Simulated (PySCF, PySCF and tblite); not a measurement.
One step of a conformer study of 1,3,5-Trioxane, C3H6O3, numbered as in [CH2:1]1[O:2][CH2:3][O:4][CH2:5][O:6]1: GIAO mPW1PW91/pcSseg-2 NMR shielding, non-relativistic, gas phase in PySCF; conformer with 6-ring twist-boat (ring torsions 32, -66, 31, 32, -66, 31°).

The 6-ring runs over atoms 1–2–3–4–5–6. Of a mirror pair one member is shown.

Input:

```
{"job": {"xc": "mPW1PW91", "basis": "pcSseg-2", "kind": "nmr", "pop": false}, "charge": 0, "multiplicity": 1}
C     -1.173476    -0.618066     0.188216
O     -1.239272     0.780746     0.159481
C      0.029540     1.339317    -0.040900
O      0.822020     0.498550    -0.821573
C      1.103787    -0.695469    -0.148615
O      0.050176    -1.044671     0.703053
H     -1.965546    -0.986202     0.855152
H     -1.328648    -1.028987    -0.831677
H      0.519254     1.536001     0.936164
H     -0.093479     2.285990    -0.585153
H      1.273755    -1.460006    -0.930449
H      2.003089    -0.607886     0.490276
```

Launched as:

```sh
OMP_NUM_THREADS=1 python ens_run.py task.json out
```

Problem. About how long does this step take on 1 thread of Arm Neoverse V2 (shared host) (rough)?

Solution. About 32 s, peak memory 1.2 GiB, launched as `OMP_NUM_THREADS=1 python ens_run.py task.json out`, with 300 basis functions.

Output (atoms count from 0 there):

```
coarse grid: 10240 points
cycle   1  E = -343.4863461842  dE =  1.094e+00  |g| = 9.105e-01  |ddm| = 2.270e+00
cycle   2  E = -343.3610074172  dE =  1.253e-01  |g| = 1.246e+00  |ddm| = 1.130e+00
cycle   3  E = -343.6217728373  dE = -2.608e-01  |g| = 6.508e-02  |ddm| = 7.027e-01
cycle   4  E = -343.6223766938  dE = -6.039e-04  |g| = 2.064e-02  |ddm| = 4.309e-02
cycle   5  E = -343.6224300058  dE = -5.331e-05  |g| = 1.117e-02  |ddm| = 1.908e-02
cycle   6  E = -343.6224519212  dE = -2.192e-05  |g| = 2.038e-03  |ddm| = 6.583e-03
cycle   7  E = -343.6224526510  dE = -7.298e-07  |g| = 5.001e-04  |ddm| = 1.581e-03
final grid: 99480 points
cycle   8  E = -343.6161787363  dE = -8.995e-05  |g| = 8.361e-03  |ddm| = 3.896e-02
cycle   9  E = -343.6161698668  dE =  8.870e-06  |g| = 1.116e-02  |ddm| = 8.724e-03
cycle  10  E = -343.6161909200  dE = -2.105e-05  |g| = 5.865e-04  |ddm| = 4.952e-03
cycle  11  E = -343.6161909816  dE = -6.156e-08  |g| = 2.514e-04  |ddm| = 6.112e-04
cycle  12  E = -343.6161909949  dE = -1.325e-08  |g| = 3.750e-05  |ddm| = 2.082e-04
cycle  13  E = -343.6161909951  dE = -2.125e-10  |g| = 7.394e-06  |ddm| = 2.752e-05
converged SCF energy = -343.6161909951

GIAO shielding tensors (ppm)
atom      isotropic    diamagn.    paramagn.     s11        s22        s33       span
  0 C       92.435     239.467    -147.031     70.959     90.152    116.195     45.237
  1 O      248.100     389.265    -141.165    184.927    245.242    314.132    129.205
  2 C       92.539     239.474    -146.935     70.966     90.307    116.344     45.378
  3 O      249.144     389.946    -140.802    199.406    239.812    308.215    108.809
  4 C       86.606     239.788    -153.181     72.709     80.166    106.945     34.236
  5 O      249.213     389.973    -140.760    199.653    239.617    308.370    108.716
  6 H       26.389      27.938      -1.549     22.561     25.641     30.965      8.405
  7 H       26.018      29.740      -3.722     22.102     25.624     30.329      8.227
  8 H       26.012      29.747      -3.736     22.104     25.611     30.320      8.216
  9 H       26.397      27.932      -1.534     22.567     25.650     30.975      8.407
 10 H       26.220      28.831      -2.611     22.080     25.693     30.889      8.809
 11 H       26.218      28.826      -2.608     22.080     25.686     30.889      8.809
```
